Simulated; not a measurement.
## A geometry optimisation of C2NP with B3LYP-D3(BJ)/def2-SVP

The starting geometry of this gas-phase singlet was optimised with GFN2-xTB.

```xyz
4

C    -2.0488    3.2877   -0.5431
C    -1.1744    2.5874    0.5265
N    -2.4947    2.9511    0.5999
P     0.2821    2.0335    0.8163
```

Problem. Where would you expect an optimisation with B3LYP-D3(BJ)/def2-SVP to take it?

Solution. A bond breaks, leaving `[C-]#[N+]C#P`. Contacts that open: C1–C2 (1.55 → 2.50 Å).

The energy falls by 1.84 eV over 12 steps:

| step | E − E(last) (eV) |
| --- | --- |
| 1 | 1.837 |
| 2 | 1.759 |
| 3 | 1.669 |
| 5 | 1.429 |
| 6 | 0.987 |
| 7 | 0.477 |
| 8 | 0.273 |
| 10 | 0.000 |
| 11 | 0.000 |
| 12 | 0.000 |

Final geometry (Å):

```xyz
4

C    -2.9347    3.5102   -0.4410
C    -0.9017    2.4842    0.5794
N    -1.9649    3.0207    0.0458
P     0.3654    1.8447    1.2154
```

No frequencies were run, so the end isn't proven a minimum. Run with an electronic-structure code, 32 s on 1 thread of AMD EPYC (Zen 3), on a shared host.
